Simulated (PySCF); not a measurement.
Theory: delta-SCF UKS SCAN, pcX-2 on the ionised atom, pcseg-1 elsewhere, spin-free X2C in PySCF. Geometries: PBE0-D3(BJ)/def2-SVP; isolated species, one conformer each. Values against the vacuum level.

Question: Rank by computed C 1s binding energy, lowest first.
A. C3 in `[CH3:1][O:2][C@H:3]1[CH2:4][C@@H:5]([B:6]([OH:7])[OH:8])[CH2:9]1`
B. C5 in `[CH3:1][O:2][SiH2:3][c:4]1[cH:5][cH:6][n:7][cH:8][cH:9]1`
C. C2 in `[F:1][CH2:2][c:3]1[cH:4][cH:5][cH:6][cH:7][cH:8]1`
D. C2 in `[CH2:1]=[CH:2][O:3][B:4]([OH:5])[O:6][CH:7]([CH3:8])[CH3:9]`

Answer: B (290.54 eV), A (291.74 eV), D (292.04 eV), C (293.21 eV).

The highest is bonded to F, C and 2 H, the lowest to 2 C (aromatic in the SMILES) and H; the range is 2.67 eV.

Time and hardware: 4 timed runs behind this (inputs of 15 to 20 atoms) took 87 s to 10 min of wall time each, on one thread of Arm Neoverse N1 or Intel Xeon at 2.5 GHz (where recorded). Some hosts were shared, so the times are rough.
